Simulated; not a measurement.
Two isomers of C3H3F3: A = `F[C@H]1[C@H](F)[C@H]1F`, B = `FCC=C(F)F`.

Computed with an electronic-structure code on PBE0-D4/def2-TZVP structures; ΔE is electronic, products minus reactants. CBS: MP2 limit from def2 TZ/QZ plus the TZ coupled-cluster correction, frozen cores. Functionals use def2-TZVPP. B3LYP here is the variant with VWN-RPA as its local correlation; programs differ in this. Each species was taken in one conformer, which may not be the lowest.

Which isomer does CCSD(T)/CBS put lower? Give the gap. (Estimate.)

The calculation gave: B, by 92.0 kJ/mol.

Give E(B) − E(A) in kJ/mol with LDA (SPW92), B3LYP-D4, MP2/def2-TZVPP, PBE0-D4, CCSD/def2-TZVPP, r2SCAN-D4, CCSD(T)/def2-SVP. (An estimate is asked.)

The program gave: LDA (SPW92) -80.2, B3LYP-D4 -96.6, MP2/def2-TZVPP -90.4, PBE0-D4 -81.4, CCSD/def2-TZVPP -89.9, r2SCAN-D4 -91.5, CCSD(T)/def2-SVP -87.5. None reverses the order clearly.

Does the order hold for the free energy at 298.15 K (harmonic terms from PBE0-D4)? (Estimate.)

The calculation gave: Yes: G(B) − G(A) = -94.0 kJ/mol, for one conformer each.

Largest T1 diagnostic: 0.012.

From PBE to PBE0 (25 % exact exchange), in def2-TZVPP and without D4, E(B) − E(A) moves by +6.4 kJ/mol. At CCSD(T), def2-SVP lies +4.5 kJ/mol from the extrapolated value and def2-TZVPP −0.3 kJ/mol.

Wall-clock times of runs on species here (9 atoms): PBE0-D4/def2-TZVPP single point (2 runs), 1.9 to 2.1 s each; r2SCAN-D4/def2-TZVPP single point (2 runs), 3.1 to 3.5 s each; PBE0-D4/def2-TZVP relaxation (2 runs), 18 s each; CCSD(T)/def2-TZVPP single point (2 runs), 90 s to 2.5 min each. They ran on 4 threads of Arm Neoverse V1 or Intel Xeon Platinum 8488C. The hosts were shared, and the program was a development build.
